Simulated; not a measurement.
This script for the Python package of the program (0.2.0) starts 3 runs on C₃H₇Cl, SMILES CCCCl. What input does the engine get in each?

`run_ip.py`
```python
# -*- coding: utf-8 -*-
from dataclasses import dataclass

import dft as az


@dataclass
class RunConfig:
    basis: str = "def2-SVPD"
    xc: str = "B3LYP"
    dispersion: str = "d3bj"


opts = RunConfig()


def total_energy(molecule, charge=0, unpaired=0):
    calc = molecule.calculation().basis(gaussian=opts.basis).functional(opts.xc, dispersion=opts.dispersion)
    if charge:
        calc = calc.charge(charge)
    if unpaired:
        calc = calc.spin("collinear", total=unpaired)
    report = calc.run(threads=1, backend="cpu").report
    if report["published_state_doubts"]:
        print("  doubts:", report["published_state_doubts"])
    return report["free_energy_ev"]

geometry = (
    az.Crystal.molecule()
    .atom("C", (-0.7725, 0.9574, 0.0537))
    .atom("C", (-0.1528, -0.2629, 0.5621))
    .atom("C", (0.9349, -0.7681, -0.3544))
    .atom("Cl", (0.4249, -1.3246, -1.9135))
    .atom("H", (-1.3442, 0.8142, -0.9182))
    .atom("H", (-1.5571, 1.3783, 0.7667))
    .atom("H", (-0.0606, 1.8009, -0.1149))
    .atom("H", (-0.8651, -1.0248, 0.7031))
    .atom("H", (0.28, -0.0256, 1.5923))
    .atom("H", (1.479, -1.6142, 0.1547))
    .atom("H", (1.6988, 0.0125, -0.511))
)

parent = total_energy(geometry, 0, 0)
cation = total_energy(geometry, 1, 1)
print(f"E(N)   = {parent:.5f} eV")
print(f"E(N-1) = {cation:.5f} eV  (1 unpaired)")
print(f"vertical ionisation energy {cation - parent:.3f} eV")
anion = total_energy(geometry, -1, 1)
print(f"E(N+1) = {anion:.5f} eV  (1 unpaired)")
print(f"vertical electron affinity {parent - anion:.3f} eV" + ("" if anion < parent else " (unbound in this basis)"))
print(f"fundamental gap IP - EA = {cation + anion - 2 * parent:.3f} eV")
```

Run 1:
```yaml
crystal:
  periodic: [false, false, false]
  atoms:
    - { symbol: C, position_ang: [-0.7725, 0.9574, 0.0537] }
    - { symbol: C, position_ang: [-0.1528, -0.2629, 0.5621] }
    - { symbol: C, position_ang: [0.9349, -0.7681, -0.3544] }
    - { symbol: Cl, position_ang: [0.4249, -1.3246, -1.9135] }
    - { symbol: H, position_ang: [-1.3442, 0.8142, -0.9182] }
    - { symbol: H, position_ang: [-1.5571, 1.3783, 0.7667] }
    - { symbol: H, position_ang: [-0.0606, 1.8009, -0.1149] }
    - { symbol: H, position_ang: [-0.8651, -1.0248, 0.7031] }
    - { symbol: H, position_ang: [0.28, -0.0256, 1.5923] }
    - { symbol: H, position_ang: [1.479, -1.6142, 0.1547] }
    - { symbol: H, position_ang: [1.6988, 0.0125, -0.511] }
basis:
  gaussian:
    orbitals: def2-SVPD
hamiltonian:
  xc: b3lyp
  dispersion: d3bj
```

Run 2, against run 1:
```diff
+magnetization:
+  spin_polarized: true
+  initial_magnetization: 1.0
+total_charge: 1.0
```

Run 3, against run 1:
```diff
+magnetization:
+  spin_polarized: true
+  initial_magnetization: 1.0
+total_charge: -1.0
```

Output of `python run_ip.py`:
```text
E(N)   = -15742.91672 eV
E(N-1) = -15732.23875 eV  (1 unpaired)
vertical ionisation energy 10.678 eV
E(N+1) = -15741.21047 eV  (1 unpaired)
vertical electron affinity -1.706 eV (unbound in this basis)
fundamental gap IP - EA = 12.384 eV
```

At this unrelaxed geometry removing an electron costs 10.68 eV and an added one is unbound in this basis (by 1.71 eV).

Caveats:
- Total energies depend on the basis set; only differences at equal settings carry meaning.
- The geometry is a force-field or estimated start, not a minimum of this method, and the basis set is short of its limit. All parts are taken at fixed geometry, without zero-point energy. At an unrelaxed start these energies can be a whole eV from those at the minimum, and a small affinity can change sign.
- b3lyp holds the VWN-RPA fit, as in Gaussian; the form of ORCA and Turbomole is b3lyp5.
- A negative electron affinity means that the anion is unbound here; its size hangs on the basis and tends to about zero as the basis grows, and so does its part in any gap built on it.
- Timing: 58 s on 1 thread of Arm Neoverse V2, with other jobs on the host, peak memory 0.59 GiB.
